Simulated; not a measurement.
Reading a saddle point

A first-order saddle point of SiH$_{4}$F, doublet, PBE0-D4/def2-TZVP, with one imaginary mode of 801i cm⁻¹:

```xyz
6
angstrom
H -0.9735 0.4115 0.2607
Si 0.4412 -0.1781 -0.0563
F 0.5303 -0.4190 -1.6346
H -2.1163 0.8798 0.4658
H 1.4984 0.7863 0.3339
H 0.6197 -1.4805 0.6305
```

Computed with an electronic-structure code (basis: def2-TZVPP and def2-QZVPP); correlated methods freeze the cores; orbitals are unrestricted. Extrapolation: Hartree–Fock as exp(−7.88 √X), correlation as X^−2.97.

Which contacts change along the imaginary mode, and what lies on either side? (Judge from chemistry; the calculation decides.)

The calculation gives: The step is SiH₃F ([F][SiH3]) + H → SiH₂F ([F][SiH2]) + H₂, with the molecules in contact on both sides. Shortening one way: H1–H4; lengthening the same way: H1–Si2.
```json
{"pair": "H1–H4", "one side (Å)": "3.05", "saddle (Å)": "1.25", "other side (Å)": "0.75"}
{"pair": "H1–Si2", "one side (Å)": "1.48", "saddle (Å)": "1.57", "other side (Å)": "3.01"}
```

Which side is lower, and how far does the saddle lie above each? (Judge from chemistry; the value comes from the calculation.)

The calculation gives: The side with H1–H4 short is lower by 10.65 kcal/mol; the saddle lies 16.49 kcal/mol above it and 5.84 kcal/mol above the other (CCSD(T) at an estimated basis limit (MP2 extrapolated from triple and quadruple zeta, plus CCSD(T) − MP2 in triple zeta); electronic energies).

T1 diagnostic: at most 0.014. ⟨S²⟩ of the unrestricted Hartree–Fock references: 0.75 to 0.76 (a pure state has 0.75).

Radical steps of this kind take place in plasma deposition and etching.

Labels in which every atom is bracketed show which atoms are joined, not bond orders.

For scale, one of the runs: CCSD(T)/def2-TZVPP, 129 basis functions, launched by `dft run in.yaml --threads 2 --pin off --events-out ev --progress --plain --max-ram 4352MiB`. Time: 18 s of wall clock on 2 CPU threads of an Intel Xeon Platinum 8488C; the host was shared. Peak host memory: 1.3 GiB.
